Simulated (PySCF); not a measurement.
# AlClO (SMILES [O]=[Al][Cl]): PBE/STO-3G

What is the vertical singlet–triplet gap of AlClO at PBE/STO-3G? Input form: a Python script.

Program for the calculation: PySCF 2.14.0.

7 further runs of the same task are left out: 7 set aside as unsound or not needed.

## (1) The molecule

The species is AlClO (3 atoms), meant as a singlet with charge 0. SMILES: `[O]=[Al][Cl]`. The shape comes from GFN2-xTB, which is rough for such elements, and wasn't checked as a minimum.

Bond lengths: O1–Al2 1.566 Å, Al2–Cl3 2.014 Å. Angles: O1–Al2–Cl3 180.0°.

## (2) A single-point energy at PBE/STO-3G

job.py reads:

```python
from pyscf import gto, dft

mol = gto.M(
    atom=[
    ('O', (0.107470, 1.694260, 0.245960)),
    ('Al', (0.009340, 0.147220, 0.021380)),
    ('Cl', (-0.116820, -1.841490, -0.267330)),
],
    verbose=3,
    basis='sto-3g',
    spin=0,
    max_memory=1860,
)

calc0 = dft.RKS(mol)
calc0.xc = 'pbe'
calc0.grids.level = 5
calc0.conv_tol = 1e-10
calc0.kernel()
if not calc0.converged:
    calc0 = calc0.newton().run(calc0.mo_coeff, calc0.mo_occ)

energy = calc0.e_tot
print('E(%s) = %.9f' % ('PBE', energy))
```

On the command line:

```console
$ OMP_NUM_THREADS=1 python job.py
```

The program printed:

```text
converged SCF energy = -768.476348221432
E(PBE) = -768.476348221
```

Wall time 3 s (1 thread of Arm Neoverse V1, shared host); peak memory 0.21 GiB.

## (3) The triplet at the same level

start.xyz reads:

```xyz
3
AlClO
O      0.107470     1.694260     0.245960
Al     0.009340     0.147220     0.021380
Cl    -0.116820    -1.841490    -0.267330
```

input.py reads:

```python
from pyscf import gto, dft

mol = gto.M(
    atom='start.xyz',
    max_memory=1860,
    verbose=3,
    basis='sto-3g',
    spin=2,
    charge=0,
)

myscf = dft.UKS(mol)
myscf.xc = 'pbe'
myscf.grids.level = 5
myscf.conv_tol = 1e-10
myscf.kernel()
if not myscf.converged:
    myscf = myscf.newton().run(myscf.mo_coeff, myscf.mo_occ)

e_tot = myscf.e_tot
print('Final energy', e_tot)
```

On the command line:

```console
$ OMP_NUM_THREADS=1 python input.py
```

The program printed:

```text
WARN: HOMO -0.0821559327792702 >= LUMO -0.400577865089549

WARN: HOMO 0.0773270312721245 >= LUMO -0.00884602193920592

WARN: HOMO 0.0444645379454479 >= LUMO -0.0976614354180418

WARN: HOMO 0.0556623443582579 >= LUMO -0.0694717991407157

WARN: HOMO 0.0460502403233993 >= LUMO -0.0999051250646843

WARN: HOMO 0.0470785934999456 >= LUMO -0.0970552465344982

WARN: HOMO 0.0469972318289045 >= LUMO -0.0968634054727189

WARN: HOMO 0.0469943101565821 >= LUMO -0.0968695214244512

WARN: HOMO 0.0469956298997701 >= LUMO -0.0968674363016121

WARN: HOMO 0.0469958156828059 >= LUMO -0.096867437411414

WARN: HOMO 0.0469958877487443 >= LUMO -0.0968670595233448

converged SCF energy = -768.330134632663  <S^2> = 2.0007846  2S+1 = 3.0005231
Final energy -768.3301346326633
```

It took 4.5 s on 1 thread of Arm Neoverse V1, shared host; peak memory 0.22 GiB.

## (4) Outcome

Level: PBE/STO-3G.

| quantity | value |
| --- | --- |
| singlet: total energy | -768.47635 Eh |
| singlet: dipole moment | 0.34 D |
| singlet: HOMO energy | -2.39 eV |
| singlet: LUMO energy | 1.62 eV |
| singlet: HOMO–LUMO gap | 4.01 eV |
| triplet: total energy | -768.33013 Eh |
| triplet: dipole moment | 2.42 D |
| triplet: ⟨S²⟩ | 2.001 |
| vertical energy of the triplet above the singlet | 3.979 eV |

What this shows: At this shape the triplet lies 3.98 eV (384 kJ/mol) above the singlet. In a minimal basis such a difference can be off by several eV, whatever the method.
